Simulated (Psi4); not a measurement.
# MP2/def2-QZVPP (density fitting, density fitting for correlation, sweep point 6) run of BNH3Cl (SMILES NBCl)

What is the vertical singlet–triplet gap of BNH3Cl at MP2/def2-QZVPP (density fitting, density fitting for correlation, sweep point 6)? Input form: a Python script.

The calculation is run with Psi4 1.11.

## Step 1: Starting point

BNH3Cl has 6 atoms, charge 0, and is taken as a singlet. SMILES: `NBCl`. The shape is that of a PBE0-D4/def2-TZVP optimisation.

Bond lengths: N1–B2 1.383 Å, B2–Cl3 1.768 Å, N1–H4 1.005 Å, N1–H5 1.006 Å, B2–H6 1.191 Å. Angles: N1–B2–Cl3 119.7°, N1–B2–H6 121.5°, Cl3–B2–H6 118.8°, B2–N1–H4 122.2°, B2–N1–H5 123.2°, H4–N1–H5 114.7°.

## Step 2: The energy at MP2/def2-QZVPP (density fitting, density fitting for correlation, sweep point 6)

Input file run.py:

```python
import psi4

psi4.set_memory(1600000000)
psi4.set_num_threads(1)
psi4.core.set_output_file('output.dat', False)

molecule = psi4.geometry("""
N     -0.74757565    -0.01473986    -1.24343979
B      0.69844278    -0.30027748     0.91406053
Cl     1.00136587     2.24745128     3.05379742
H     -0.96716183    -1.41597179    -2.50691068
H     -1.66031337     1.59587371    -1.67845474
H      1.75517762    -2.23346731     1.37401987
units au
symmetry c1
""")

psi4.set_options({
    'basis': 'def2-QZVPP',
    'puream': True,
    'scf_type': 'df',
    'num_frozen_docc': 7,
})

E, wfn = psi4.energy("mp2", molecule=molecule, return_wfn=True)
print(f'mp2 energy: {E:.10f} Eh')
```

Run with:

```bash
$ python run.py
```

output.dat:

```text
[...]
  Running in c1 symmetry.
[...]
  Nuclear repulsion =   85.398153575896458
[...]
  Multiplicity = 1
[...]
  Nalpha       = 16
  Nbeta        = 16
[...]
    Number of basis functions: 274
[...]
   @DF-RHF iter   1:  -540.43441010230754   -6.01834e-01   1.77293e-03 ADIIS/DIIS
[...]
   @DF-RHF iter  11:  -540.53389180521265   -2.33058e-11   4.33104e-09 DIIS
[...]
    Orbital Energies [Eh]
    ---------------------
    Doubly Occupied:
       1A   -104.816435     2A    -15.568780     3A    -10.543591
       4A     -8.010479     5A     -8.009515     6A     -8.009344
       7A     -7.645603     8A     -1.185098     9A     -1.088100
      10A     -0.727935    11A     -0.702520    12A     -0.593418
      13A     -0.515027    14A     -0.494992    15A     -0.441415
      16A     -0.430972
[...]
  @DF-RHF Final Energy:  -540.53389180521265
   => Energetics <=
    Nuclear Repulsion Energy =             85.3981535758964583
    One-Electron Energy =                -914.2976410222221375
    Two-Electron Energy =                 288.3655956411130319
    Total Energy =                       -540.5338918052126473
[...]
 Multipole Moments:
 ------------------------------------------------------------------------------------
     Multipole            Electronic (a.u.)      Nuclear  (a.u.)        Total (a.u.)
 ------------------------------------------------------------------------------------
 L = 1.  Multiply by 2.5417464519 to convert [e a0] to [Debye]
 Dipole X            :          1.1045585           -1.5168329           -0.4122744
 Dipole Y            :          2.1872975           -2.5325794           -0.3452819
 Dipole Z            :          3.2052224           -4.0964306           -0.8912082
 Magnitude           :                                                    1.0408851
[...]
```

The script printed:

```text
mp2 energy: -541.0810037667 Eh
```

Run time: 5.1 s. Hardware: 1 thread of Intel Xeon Platinum 8559C (Emerald Rapids), shared host; peak memory 0.6 GiB.

## Step 3: The triplet

Input file run.py:

```python
import psi4

psi4.set_memory(1600000000)
psi4.set_num_threads(1)
psi4.set_output_file('psi4.out', False)

mol = psi4.geometry("""
0 3
N     -0.74757565    -0.01473986    -1.24343979
B      0.69844278    -0.30027748     0.91406053
Cl     1.00136587     2.24745128     3.05379742
H     -0.96716183    -1.41597179    -2.50691068
H     -1.66031337     1.59587371    -1.67845474
H      1.75517762    -2.23346731     1.37401987
units au
symmetry c1
""")

psi4.set_options({
    'reference': 'uhf',
    'puream': True,
    'scf_type': 'df',
    'num_frozen_docc': 7,
    'maxiter': 150,
})

E, wfn = psi4.energy('mp2/def2-QZVPP', molecule=mol, return_wfn=True)
print('E =', round(E, 9))
```

Run with:

```bash
$ python run.py
```

psi4.out:

```text
[...]
  Running in c1 symmetry.
[...]
  Nuclear repulsion =   85.398153575896458
[...]
  Multiplicity = 3
[...]
  Nalpha       = 17
  Nbeta        = 15
[...]
    Number of basis functions: 274
[...]
   @DF-UHF iter   1:  -540.10536292489473   -2.72786e-01   2.08323e-03 ADIIS/DIIS
[...]
   @DF-UHF iter  19:  -540.26918256015392   -4.74074e-11   9.04247e-09 DIIS
[...]
   @S^2 Observed:                2.020062106E+00
[...]
    Orbital Energies [Eh]
    ---------------------
    Alpha Occupied:
       1A   -104.971759     2A    -15.514805     3A    -10.693528
       4A     -8.178964     5A     -8.155642     6A     -8.154942
       7A     -7.568167     8A     -1.242060     9A     -1.136132
      10A     -0.737708    11A     -0.680449    12A     -0.648673
      13A     -0.597075    14A     -0.591423    15A     -0.497962
      16A     -0.449573    17A     -0.153211
    Alpha Virtual:
      18A      0.103581    19A      0.119259    20A      0.124240
      21A      0.149979    22A      0.158262    23A      0.200827
      24A      0.212829    25A      0.234200    26A      0.271444
[...]
  @DF-UHF Final Energy:  -540.26918256015392
   => Energetics <=
    Nuclear Repulsion Energy =             85.3981535758964583
    One-Electron Energy =                -912.6376546212455878
    Two-Electron Energy =                 286.9703184851952074
    Total Energy =                       -540.2691825601539222
  UHF NO Occupations:
  HONO-2 :   15  A 1.9952407
  HONO-1 :   16  A 1.0000000
[...]
 Multipole Moments:
 ------------------------------------------------------------------------------------
     Multipole            Electronic (a.u.)      Nuclear  (a.u.)        Total (a.u.)
 ------------------------------------------------------------------------------------
 L = 1.  Multiply by 2.5417464519 to convert [e a0] to [Debye]
 Dipole X            :          1.2986148           -1.5168329           -0.2182181
 Dipole Y            :          3.5534814           -2.5325794            1.0209019
 Dipole Z            :          4.4034352           -4.0964306            0.3070046
 Magnitude           :                                                    1.0881690
[...]
```

On the terminal:

```text
E = -540.798454907
```

Run time: 7.8 s. Hardware: 1 thread of Intel Xeon Platinum 8559C (Emerald Rapids), shared host; peak memory 0.62 GiB.

## Step 4: What came out

At MP2/def2-QZVPP (density fitting, density fitting for correlation, sweep point 6), 7 core orbitals frozen:

| quantity | value |
| --- | --- |
| singlet: total energy | -541.08100 Eh |
| singlet: HOMO energy (Hartree–Fock orbitals) | -11.73 eV |
| singlet: LUMO energy (Hartree–Fock orbitals) | 2.78 eV |
| singlet: HOMO–LUMO gap (Hartree–Fock orbitals) | 14.51 eV |
| singlet: correlation energy (7 core orbitals frozen) | -547.1 mEh |
| triplet: total energy | -540.79845 Eh |
| triplet: HOMO energy (Hartree–Fock orbitals) (highest over α and β) | -4.17 eV |
| triplet: LUMO energy (Hartree–Fock orbitals) (lowest over α and β) | -2.76 eV |
| triplet: correlation energy (7 core orbitals frozen) | -529.3 mEh |
| triplet: ⟨S²⟩ of the reference determinant | 2.020 |
| vertical energy of the triplet above the singlet | 7.689 eV |

**Reading.** At this shape the triplet lies 7.69 eV (742 kJ/mol) above the singlet.
